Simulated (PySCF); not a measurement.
One of the candidates below gave these computed data.

All candidates are C5H6O.

| technique | computed result |
| --- | --- |
| Rotational structure | rotational constants A, B, C: 8.893, 3.586, 2.597 GHz [GFN2-xTB] |
| UV, first state | lowest singlet excitation: 6.06 eV (205 nm, f = 0.002) [TDDFT PBE0/def2-SVPD] |
| Dipole | 0.65 D [PBE0/def2-SVPD] |
| 13C NMR | chemical shifts (computed TMS as zero) by class: 157.1 (1 C), 145.8 (1 C), 117.2 (1 C), 113.5 (1 C), 16.4 (1 C) ppm [GIAO PBE0/pcSseg-1] |
| UV, strongest line | among the 8 lowest singlet transitions: S2 at 6.14 eV (202 nm, f = 0.231) [TDDFT PBE0/def2-SVPD] |
| 1H NMR | chemical shifts (computed TMS as zero) by class: 7.43 (1 H), 6.52 (1 H), 6.28 (1 H), 2.43 (3 H) ppm [GIAO PBE0/pcSseg-1] |
| NMR, other nuclei | isotropic shieldings of nuclei other than C and H, by class: 28 (1 O) ppm [GIAO PBE0/pcSseg-1] |

Gas-phase values; electronic properties from PySCF, density fitting. Levels stand in brackets. Geometry: GFN2-xTB; no solvent, vibrations or thermal averaging. NMR values are class means; diastereotopic atoms form classes of their own.

**Question.** Which candidate is it?
A. `Cc1ccco1`
B. `O=C[C@H]1[C@H]2C[C@@H]12`
C. `O=CC1=CCC1`

**Answer.** A. It is `Cc1ccco1`. Numbering: `[CH3:1][c:2]1[cH:3][cH:4][cH:5][o:6]1`. Its formula, C5H6O, gives 3 degrees of unsaturation: 1 ring and 2 π bonds in the structure found (Kekulé form). 5 carbons fall into 5 classes; from least to most shielded: substituted aromatic carbon [C2] (157.1 ppm), aromatic CH next to a ring oxygen [C5] (145.8 ppm), aromatic CH carbon [C4] (117.2 ppm), aromatic CH carbon [C3] (113.5 ppm), benzylic-type carbon [C1] (16.4 ppm). Hydrogen classes from least to most shielded: 1 H on an aromatic CH next to a ring oxygen, C5 (7.43 ppm), 1 H on an aromatic CH carbon, C4 (6.52 ppm), 1 H on an aromatic CH carbon, C3 (6.28 ppm), 3 H on a benzylic-type carbon, C1 (2.43 ppm). The other shieldings belong to: 28 ppm, furan-type oxygen [O6]. The optimised geometry has point group Cs and is an asymmetric top.

The others, at the same levels:
- `O=CC1=CCC1` fails: its computed 13C shifts are 189.5 (1 C), 160.3 (1 C), 155.6 (1 C), 29.9 (1 C), 29.2 (1 C) ppm, 1H shifts are 9.91 (1 H), 7.02 (1 H), 2.76 (2 H), 2.60 (2 H) ppm and lowest singlet excitation is 3.55 eV (349 nm, f = 0.000) (against 6.06 eV).
- `O=C[C@H]1[C@H]2C[C@@H]12` fails: it has 4 carbon classes against 5; its computed 13C shifts are 204.5 (1 C), 53.9 (1 C), 27.5 (1 C), 11.0 (2 C) ppm, 1H shifts are 9.79 (1 H), 2.51 (2 H), 2.35 (1 H), 1.90 (1 H), 1.61 (1 H) ppm and rotational constant A is 10.962 GHz (against 8.893 GHz).

Each candidate is one conformer, not necessarily the lowest. Dipoles, sizes and rotational constants follow the conformer. The torsions of the flexible species, by atom-mapped SMILES:
- `[O:1]=[CH:2][C:3]1=[CH:4][CH2:5][CH2:6]1`: O1–C2–C3–C4 180°
- `[O:1]=[CH:2][C@H:3]1[C@H:4]2[CH2:5][C@@H:6]12`: O1–C2–C3–C4 144°

Wall times with 12 atoms in the input: PBE0/pcSseg-1 NMR shielding (3 runs), 10 to 26 s each; TDDFT PBE0/def2-SVPD (2 runs), 17 to 34 s each. They ran on one thread of Arm Neoverse V1 (where recorded). This isn't a like-for-like benchmark. Some hosts were shared with other jobs.
